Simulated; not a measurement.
Molecule: fluoroethane, C2H5F, charge 0, multiplicity 1. 
Structure (B3LYP-D3(BJ)/def2-TZVP minimum search):
```xyz
8

C     -1.1844     0.1694     0.1999
C      0.3080     0.1938     0.4228
F      0.9625    -0.3908    -0.6677
H     -1.5420    -0.8555     0.0936
H     -1.6940     0.6258     1.0516
H     -1.4495     0.7268    -0.6992
H      0.5945    -0.3737     1.3112
H      0.6872     1.2141     0.5156
```
Charge 0, spin multiplicity 1.

Property: vertical ionisation energy (to the doublet state of charge +1; each state is the SCF solution reached for its spin; for the doublet the Hartree-Fock reference is unstable and T1 is 0.089), in eV. Valence correlation only, unless marked. UHF or UKS for open shells. Spin-orbit coupling is left out. Non-relativistic. 

| level | program | vertical ionisation energy (eV) |
|---|---|---|
| RI-HF/aug-cc-pVQZ | unnamed code | 11.92 |
| SVWN5/def2-TZVPD | unnamed code | 11.64 |
| r2SCAN/def2-TZVPD | unnamed code | 11.79 |
| BHLYP/def2-TZVPD | unnamed code | 12.51 |
| CAM-B3LYP/def2-TZVPD | unnamed code | 12.31 |
| B2PLYP/def2-TZVPD | unnamed code | 12.27 |
| CCSD/aug-cc-pVTZ | unnamed code | 12.77 |
| CCSD(T)/aug-cc-pVTZ | unnamed code | 12.71 |
| CCSD(T)/aug-cc-pVQZ | unnamed code | 12.76 |
